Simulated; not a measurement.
Input file:

```yaml
crystal:
  periodic: [false, false, false]
  atoms:
    - {symbol: As, position_ang: [0.000000, -0.531005, 1.110557]}
    - {symbol: As, position_ang: [0.000000, -0.465460, -2.302814]}
    - {symbol: H, position_ang: [0.000000, 0.996465, 1.192257]}
basis:
  gaussian: {orbitals: cc-pVDZ}
magnetization: {spin_polarized: false, initial_magnetization: 3}
correlation: {active_space: {ras: {orbitals: [4, 3, 24], electrons: 31, max_holes: 2, max_particles: 2}, fixed_orbitals: true}}
accuracy: high
output: {forces: true}
```

```sh
$ dft run in.yaml --threads 1 --pin off --events-out ev --progress --plain --max-ram 2393MiB
```

What does the program do with this input?

Stopped by an error. The settings were drawn as a stress test.
```
1115 factors; integrals over basis functions are off by at most 4.5e-9 eV
mean field evaluation 1: about -121602.8620 eV, gradient 7.0e0 eV
mean field evaluation 2: about -121602.8689 eV, gradient 7.0e0 eV
mean field evaluation 4: about -121603.3048 eV, gradient 1.1e0 eV
mean field evaluation 8: about -121603.3134 eV, gradient 1.0e-3 eV
mean field evaluation 16: about -121602.4571 eV, gradient 1.4e0 eV
mean field evaluation 32: about -121602.0176 eV, gradient 2.9e-1 eV
mean field evaluation 64: about -121602.1883 eV, gradient 5.6e-4 eV
mean field evaluation 96: about -121603.3121 eV, gradient 2.4e-1 eV
mean field evaluation 128: about -121602.4475 eV, gradient 2.2e0 eV
mean field -121603.31344901 eV, -4468.8393435649 hartree, gradient 6.3e-8 eV, S^2 3.750000; 13 other end points of the search recorded, 0 dependent functions left out
reference -121603.31344901 eV, -4468.8393435649 hartree; 35, 32 occupied and 24, 27 virtual orbitals, 1115 factors
Error: 1 states are sought, and the space of determinants holds 0 states of this symmetry and spin
```

Time and hardware: the calculation behind this (3 atoms in its input) lasted 51 s of wall time on one thread of AMD EPYC. The host was shared, and the program was a development build.
